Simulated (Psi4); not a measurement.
# SCAN/def2-TZVPD (ints tolerance 1e-06, sweep point 3) run of NaF (SMILES [F][Na])

Aim: the vertical singlet–triplet gap of NaF at SCAN/def2-TZVPD (ints tolerance 1e-06, sweep point 3), from 2 runs. 

Program for the calculation: Psi4 1.11.

4 further runs of the same task are left out: 4 set aside as unsound or not needed.

## (1) Starting point

NaF: 2 atoms, total charge 0, spin state singlet. SMILES: `[F][Na]`. The coordinates come from a PBE0-D4/def2-TZVP relaxation.

Bond lengths: F1–Na2 1.922 Å.

## (2) The energy at SCAN/def2-TZVPD (ints tolerance 1e-06, sweep point 3)

File calc.inp:

```
memory 1600 MB

molecule mol {
  0 1
  F     -0.804100     0.240100    -0.422400
  Na     0.833600    -0.300300     0.426500
  symmetry c1
}

set {
  reference            rks
  puream               true
  scf_type             direct
  dft_radial_points    99
  dft_spherical_points 590
  ints_tolerance       1e-06
  maxiter              60
}

e = energy('scan/def2-TZVPD')
```

On the command line:

```bash
$ psi4 -i calc.inp -o calc.out -n 1
```

calc.out:

```text
[...]
  Running in c1 symmetry.
[...]
  Nuclear repulsion =   27.254943605581587
[...]
  Multiplicity = 1
[...]
  Nalpha       = 10
  Nbeta        = 10
[...]
    Number of basis functions: 75
[...]
   @DF-RKS iter   1:  -262.00503508250540   -2.71334e-01   9.53824e-03 ADIIS/DIIS
[...]
   @RKS iter  11:  -262.18618002814293   -1.62045e-08   5.95688e-07 DIIS
[...]
    Orbital Energies [Eh]
    ---------------------
    Doubly Occupied:
       1A    -38.212630     2A    -24.280967     3A     -2.172342
       4A     -1.090003     5A     -1.090003     6A     -1.087596
       7A     -0.910459     8A     -0.201754     9A     -0.194525
      10A     -0.194525
[...]
  @RKS Final Energy:  -262.18618002814293
   => Energetics <=
    Nuclear Repulsion Energy =             27.2549436055815875
    One-Electron Energy =                -423.9714500645549720
    Two-Electron Energy =                 159.5138198965527181
    DFT Exchange-Correlation Energy =     -24.9834934657222263
    Empirical Dispersion Energy =           0.0000000000000000
    VV10 Nonlocal Energy =                  0.0000000000000000
    Total Energy =                       -262.1861800281429282
[...]
 Multipole Moments:
 ------------------------------------------------------------------------------------
     Multipole            Electronic (a.u.)      Nuclear  (a.u.)        Total (a.u.)
 ------------------------------------------------------------------------------------
 L = 1.  Multiply by 2.5417464519 to convert [e a0] to [Debye]
 Dipole X            :         -0.0000000           -0.0000000           -0.0000000
 Dipole Y            :         -0.0000000            0.0000000           -0.0000000
 Dipole Z            :          2.9665588            0.1794646            3.1460234
 Magnitude           :                                                    3.1460234
[...]
```

Run time: 13 s. Hardware: 1 thread of AMD EPYC 7R43 (Zen 3), shared host; peak memory 0.72 GiB.

## (3) The triplet

File job.dat:

```
memory 1600 MB

molecule {
  0 3
  F     -0.804100     0.240100    -0.422400
  Na     0.833600    -0.300300     0.426500
  symmetry c1
}

set {
  reference uks
  puream true
  scf_type direct
  dft_radial_points 99
  dft_spherical_points 590
  ints_tolerance 1e-06
  maxiter 150
}

e = energy("scan/def2-TZVPD")
```

On the command line:

```bash
$ psi4 -n 1 job.dat job.out
```

job.out:

```text
[...]
  Running in c1 symmetry.
[...]
  Nuclear repulsion =   27.254943605581587
[...]
  Multiplicity = 3
[...]
  Nalpha       = 11
  Nbeta        = 9
[...]
    Number of basis functions: 75
[...]
   @DF-UKS iter   1:  -261.98052872228578   -2.46828e-01   2.48368e-03 ADIIS/DIIS
[...]
   @UKS iter   9:  -261.98979678719729   -1.82646e-08   5.61690e-07 DIIS
[...]
   @S^2 Observed:                2.002452557E+00
[...]
    Orbital Energies [Eh]
    ---------------------
    Alpha Occupied:
       1A    -38.211752     2A    -24.657580     3A     -2.172152
       4A     -1.279076     5A     -1.089336     6A     -1.088774
       7A     -1.087077     8A     -0.601205     9A     -0.509382
      10A     -0.503389    11A     -0.102867
    Alpha Virtual:
      12A     -0.034383    13A     -0.031597    14A     -0.017183
      15A      0.030867    16A      0.048692    17A      0.049811
      18A      0.055961    19A      0.089907    20A      0.097408
      21A      0.099260    22A      0.154266    23A      0.154398
      24A      0.172410    25A      0.175058    26A      0.193751
[...]
  @UKS Final Energy:  -261.98979678719729
   => Energetics <=
    Nuclear Repulsion Energy =             27.2549436055815875
    One-Electron Energy =                -420.8557457397317876
    Two-Electron Energy =                 156.4164682416870278
    DFT Exchange-Correlation Energy =     -24.8054628947341413
    Empirical Dispersion Energy =           0.0000000000000000
    VV10 Nonlocal Energy =                  0.0000000000000000
    Total Energy =                       -261.9897967871972924
[...]
 Multipole Moments:
 ------------------------------------------------------------------------------------
     Multipole            Electronic (a.u.)      Nuclear  (a.u.)        Total (a.u.)
 ------------------------------------------------------------------------------------
 L = 1.  Multiply by 2.5417464519 to convert [e a0] to [Debye]
 Dipole X            :         -0.0000000           -0.0000000           -0.0000000
 Dipole Y            :         -0.0000000            0.0000000           -0.0000000
 Dipole Z            :         -0.9972731            0.1794646           -0.8178085
 Magnitude           :                                                    0.8178085
[...]
```

Run time: 15 s. Hardware: 1 thread of AMD EPYC 7R43 (Zen 3), shared host; peak memory 0.72 GiB.

## (4) Summary of results

Level: SCAN/def2-TZVPD (ints tolerance 1e-06, sweep point 3).

```
                                        quantity          value
                           singlet: total energy  -262.18618 Eh
                          singlet: dipole moment         8.00 D
                            singlet: HOMO energy       -5.29 eV
                            singlet: LUMO energy       -1.24 eV
                          singlet: HOMO–LUMO gap        4.05 eV
                           triplet: total energy  -261.98980 Eh
                          triplet: dipole moment         2.08 D
     triplet: HOMO energy (highest over α and β)       -2.80 eV
                                   triplet: ⟨S²⟩          2.002
vertical energy of the triplet above the singlet       5.344 eV
```

In words: At this shape the triplet lies 5.34 eV (516 kJ/mol) above the singlet.
